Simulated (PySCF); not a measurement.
PySCF input (M06-L/def2-TZVPD):

```python
from pyscf import gto, scf, dft

mol = gto.M(
    atom='''
    C    -0.71022460    0.07832482    0.06152043
    C     0.71022460   -0.07832482   -0.06152043
    H    -1.28075570   -0.41847643   -0.79118062
    H    -1.08454656    1.05197896   -0.39815009
    H    -1.16860170   -0.11789931    1.02449045
    H     1.08454656   -1.05197896    0.39815009
    H     1.28075570    0.41847643    0.79118062
    H     1.16860170    0.11789931   -1.02449045
    ''',
    basis='def2-tzvpd',
    charge=1,
    spin=1,
    verbose=4,
)

mf = dft.UKS(mol, xc='m06l').density_fit(auxbasis='def2-universal-jkfit')
mf.grids.level = 4
mf.conv_tol = 1e-9
mf.max_cycle = 100
mf.max_memory = 1500
mf.kernel()
if not mf.converged:
    mf = mf.newton()
    mf.kernel(mf.make_rdm1())
for _ in range(2):
    mo, _, stable, _ = mf.stability(return_status=True)
    if stable:
        break
    mf.kernel(mf.make_rdm1(mo, mf.mo_occ))
mf.analyze()
```

End of the output:

```
Extra cycle  E= -79.4265217851266  delta_E= -1.77e-11  |g|= 2.77e-06  |ddm|= 2.15e-05
converged SCF energy = -79.4265217851266  <S^2> = 0.75267854  2S+1 = 2.0026767
uhf_internal: lowest eigs of H = [0.70430831 0.74101257 0.7529287 ]
<class 'pyscf.df.df_jk.DFUKS'> wavefunction is stable in the internal stability analysis
**** SCF Summaries ****
Total Energy =                         -79.426521785126553
Nuclear Repulsion Energy =              42.693653957394616
One-electron Energy =                 -184.940157017603468
Two-electron Energy =                   62.819981275082299
Two-electron Coulomb Energy =           75.555840297559058
DFT Exchange-Correlation Energy =      -12.735859022476758
HOMO-LUMO gap [eV] =                     1.295534645280770
**** MO energy ****
                             alpha | beta                alpha | beta
MO #1   energy= -10.3422329516396  | -10.3391480738293  occ= 1 | 1
MO #2   energy= -10.3419167950438  | -10.338826741963   occ= 1 | 1
MO #3   energy= -1.03209051033816  | -1.01436668196971  occ= 1 | 1
MO #4   energy= -0.883616517205748 | -0.856195697643411 occ= 1 | 1
MO #5   energy= -0.706351998002795 | -0.698239460724697 occ= 1 | 1
MO #6   energy= -0.67203042145308  | -0.651356831326721 occ= 1 | 1
MO #7   energy= -0.66449335903029  | -0.633360815181107 occ= 1 | 1
MO #8   energy= -0.607679984296997 | -0.597286052380067 occ= 1 | 1
MO #9   energy= -0.566540543375442 | -0.5189305229109   occ= 1 | 0
MO #10  energy= -0.187131737324495 | -0.177475733061037 occ= 0 | 0
MO #11  energy= -0.166887339650355 | -0.145355570693479 occ= 0 | 0
MO #12  energy= -0.159538582530383 | -0.138727166167781 occ= 0 | 0
MO #13  energy= -0.135650772133894 | -0.132913293592534 occ= 0 | 0
MO #14  energy= -0.133714013552922 | -0.116788563380277 occ= 0 | 0
MO #15  energy= -0.0983996936435005 | -0.0885726200133736 occ= 0 | 0
MO #16  energy= -0.0721003797469568 | -0.0672023799124198 occ= 0 | 0
MO #17  energy= -0.0713553857371862 | -0.0540138912731661 occ= 0 | 0
MO #18  energy= -0.0615782186793501 | -0.053846358102721 occ= 0 | 0
MO #19  energy= -0.0565728673123776 | -0.0504028360481725 occ= 0 | 0
MO #20  energy= -0.0399701144376139 | -0.0330259953126316 occ= 0 | 0
MO #21  energy= -0.0388154755814462 | -0.0240797144056129 occ= 0 | 0
MO #22  energy= 0.000875568225556086 | 0.0170841201486853 occ= 0 | 0
MO #23  energy= 0.0166564236673759 | 0.0303454857525954 occ= 0 | 0
MO #24  energy= 0.0323634911227012 | 0.0416866805996838 occ= 0 | 0
MO #25  energy= 0.0339708555166313 | 0.044139307008898  occ= 0 | 0
MO #26  energy= 0.037674308452246  | 0.0652463868683308 occ= 0 | 0
MO #27  energy= 0.0516957808912095 | 0.0694554362008724 occ= 0 | 0
MO #28  energy= 0.0591253479071566 | 0.0819063305583893 occ= 0 | 0
MO #29  energy= 0.0827540094582447 | 0.0936023830462054 occ= 0 | 0
MO #30  energy= 0.0850116540816196 | 0.0938922289017513 occ= 0 | 0
MO #31  energy= 0.0882016833243482 | 0.0971583564250327 occ= 0 | 0
MO #32  energy= 0.0972043956026707 | 0.107024781505715  occ= 0 | 0
MO #33  energy= 0.119386270541565  | 0.133288457202482  occ= 0 | 0
MO #34  energy= 0.140760629703332  | 0.156826212398236  occ= 0 | 0
MO #35  energy= 0.15227567439669   | 0.15803320139843   occ= 0 | 0
MO #36  energy= 0.173801402030733  | 0.183335823924372  occ= 0 | 0
MO #37  energy= 0.17493714236165   | 0.18357110020339   occ= 0 | 0
MO #38  energy= 0.195736532041731  | 0.200872574089756  occ= 0 | 0
MO #39  energy= 0.197037822735465  | 0.207703768578743  occ= 0 | 0
MO #40  energy= 0.200706131610215  | 0.210536937575523  occ= 0 | 0
MO #41  energy= 0.203157898280394  | 0.212693243222181  occ= 0 | 0
MO #42  energy= 0.218362164912893  | 0.231635184435656  occ= 0 | 0
MO #43  energy= 0.226536524840507  | 0.232494480504386  occ= 0 | 0
MO #44  energy= 0.233947656845743  | 0.237224345132924  occ= 0 | 0
MO #45  energy= 0.250359256906907  | 0.261975381299514  occ= 0 | 0
MO #46  energy= 0.263196347905707  | 0.277446407817624  occ= 0 | 0
MO #47  energy= 0.266536098351365  | 0.278774559165742  occ= 0 | 0
MO #48  energy= 0.355381401226222  | 0.362240406198485  occ= 0 | 0
MO #49  energy= 0.391294998881014  | 0.408338081736006  occ= 0 | 0
MO #50  energy= 0.407108461390381  | 0.412726491410617  occ= 0 | 0
MO #51  energy= 0.407418478353402  | 0.424505679871694  occ= 0 | 0
MO #52  energy= 0.413145152086179  | 0.428513986175646  occ= 0 | 0
MO #53  energy= 0.448935753465886  | 0.461184921814184  occ= 0 | 0
MO #54  energy= 0.464248517610146  | 0.469612242820301  occ= 0 | 0
MO #55  energy= 0.469344124242499  | 0.482880278871299  occ= 0 | 0
MO #56  energy= 0.47094123139986   | 0.487087671798811  occ= 0 | 0
MO #57  energy= 0.488180684384557  | 0.490963901827583  occ= 0 | 0
MO #58  energy= 0.492835395727178  | 0.493442186247053  occ= 0 | 0
MO #59  energy= 0.543508192435508  | 0.548917855313174  occ= 0 | 0
MO #60  energy= 0.565158423822739  | 0.574318608426029  occ= 0 | 0
MO #61  energy= 0.645865921928777  | 0.661416927378357  occ= 0 | 0
MO #62  energy= 0.661300965902169  | 0.680780038542669  occ= 0 | 0
MO #63  energy= 0.672515291745747  | 0.689647455645114  occ= 0 | 0
MO #64  energy= 0.710645800696362  | 0.725997820322942  occ= 0 | 0
MO #65  energy= 0.883966114847069  | 0.898009992748937  occ= 0 | 0
MO #66  energy= 0.894829910020798  | 0.910483555471717  occ= 0 | 0
MO #67  energy= 0.896065195771835  | 0.913136026286748  occ= 0 | 0
MO #68  energy= 0.903988175154083  | 0.929490310446498  occ= 0 | 0
MO #69  energy= 0.919043159183925  | 0.93000044259023   occ= 0 | 0
MO #70  energy= 1.1016504093434    | 1.11719128764319   occ= 0 | 0
MO #71  energy= 1.36617238018157   | 1.38655505788838   occ= 0 | 0
MO #72  energy= 1.38771097618907   | 1.42540055825601   occ= 0 | 0
MO #73  energy= 1.45517050670277   | 1.47777133322557   occ= 0 | 0
MO #74  energy= 1.51538257481037   | 1.51617366984506   occ= 0 | 0
MO #75  energy= 1.51778166238347   | 1.54154729639105   occ= 0 | 0
MO #76  energy= 1.54818847624347   | 1.5714839084414    occ= 0 | 0
MO #77  energy= 1.5583760994816    | 1.58675911230854   occ= 0 | 0
MO #78  energy= 1.55939983087381   | 1.59405376386562   occ= 0 | 0
MO #79  energy= 1.57737587782956   | 1.59906257996918   occ= 0 | 0
MO #80  energy= 1.59378685726761   | 1.61193722518997   occ= 0 | 0
MO #81  energy= 1.62159348118526   | 1.66730501869459   occ= 0 | 0
MO #82  energy= 1.65194057679779   | 1.68387974352483   occ= 0 | 0
MO #83  energy= 1.69046054083488   | 1.70168987323887   occ= 0 | 0
MO #84  energy= 1.82982521974428   | 1.86434653270121   occ= 0 | 0
MO #85  energy= 1.961157614045     | 1.98124947368542   occ= 0 | 0
MO #86  energy= 1.96721453657455   | 1.99501170717253   occ= 0 | 0
MO #87  energy= 2.05542939522293   | 2.07648626379297   occ= 0 | 0
MO #88  energy= 2.07631915946065   | 2.09353943991874   occ= 0 | 0
MO #89  energy= 2.11581947401998   | 2.14464031149468   occ= 0 | 0
MO #90  energy= 2.21238689846118   | 2.24130935101309   occ= 0 | 0
MO #91  energy= 2.21522250052029   | 2.25379777311871   occ= 0 | 0
MO #92  energy= 2.28861926882918   | 2.31911251473783   occ= 0 | 0
MO #93  energy= 2.29548586525259   | 2.32507627726854   occ= 0 | 0
MO #94  energy= 2.34857474163349   | 2.36592751538944   occ= 0 | 0
MO #95  energy= 2.36413630090111   | 2.42542781804094   occ= 0 | 0
MO #96  energy= 2.44680263279188   | 2.45487564475829   occ= 0 | 0
MO #97  energy= 2.45356322325583   | 2.49183816871774   occ= 0 | 0
MO #98  energy= 2.47639913051173   | 2.49796581917357   occ= 0 | 0
MO #99  energy= 2.50188009724201   | 2.52443355696347   occ= 0 | 0
MO #100 energy= 2.6586449997066    | 2.68499376379342   occ= 0 | 0
MO #101 energy= 2.70285395780479   | 2.73240389431319   occ= 0 | 0
MO #102 energy= 2.73194549573      | 2.76466711925368   occ= 0 | 0
MO #103 energy= 2.86680520131347   | 2.89749334884246   occ= 0 | 0
MO #104 energy= 2.88726855812958   | 2.91298450680826   occ= 0 | 0
[...]
```
